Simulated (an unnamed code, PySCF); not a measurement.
Wanted: the gas-phase enthalpy of formation of C[SiH](C)[SiH3] at 298 K. Reaction (SMILES): C[SiH](C)[SiH3] + 2 [SiH4] (SiH4) → 2 C[SiH3] [methylsilane] + [SiH3][SiH3]; bond separation energy.

Each molecule is optimised on its own at B3LYP-D3(BJ)/def2-TZVP (unnamed code). Valence correlation only, unless marked. Open shells are spin-unrestricted. No spin-orbit coupling. Non-relativistic. CBS marks a two-point X^-3 extrapolation of the correlation energy; Hartree-Fock from the larger set. The bracket is a focal-point correction in the basis named. Thermal terms are rigid-rotor harmonic-oscillator values from B3LYP-D3(BJ) frequencies (unnamed code or PySCF) at 298.15 K and 1 atm. 1 Eh = 627.5095 kcal/mol. PBE is always shown; the other two functionals were drawn at random. The atomisation route leaves out scalar relativity and anharmonic zero-point terms, the atoms' spin-orbit terms, and in the frozen-core level the core correlation. Atomic data: G2/97 table in ASE, which holds older values for B and Si.

Tabulated enthalpies of formation of the partners: C[SiH3] -7.0 kcal/mol, G2/97 table; [SiH3][SiH3] 19.1 kcal/mol, G2/97 table; [SiH4] (SiH4) 8.2 kcal/mol, G2/97 table. G2/97 and CRC values are older and not checked against later work.

```csv
level,computed ΔH of the reaction (kcal/mol),ΔHf by atomisation and measured atoms (kcal/mol)
PBE/def2-TZVPD (unnamed code),-0.8,-5.0
B3LYP-D3(BJ)/def2-TZVPD (unnamed code + dftd3),0.3,-14.1
wB97M-V/def2-TZVPD (unnamed code),-0.0,-12.2
"RI-MP2/CBS(cc-pV(T+d)Z,cc-pV(Q+d)Z)+[CCSD(T)-MP2]/cc-pV(T+d)Z (unnamed code)",0.0,-14.3
```

Problem. Derive ΔHf from the reaction at each level, and compare how far the levels part by the two routes.

Solution. 
The partners sum to -11.3 kcal/mol (products minus other reactants), so ΔHf = (-11.3 - ΔH):
- PBE/def2-TZVPD: -10.5
- B3LYP-D3(BJ)/def2-TZVPD: -11.6
- wB97M-V/def2-TZVPD: -11.3
- RI-MP2/CBS(cc-pV(T+d)Z,cc-pV(Q+d)Z)+[CCSD(T)-MP2]/cc-pV(T+d)Z: -11.3
All levels span 1.1 kcal/mol by the reaction and 9.3 by atomisation; without PBE they span 0.3 and 2.1. The target has no sound value in the tables used.
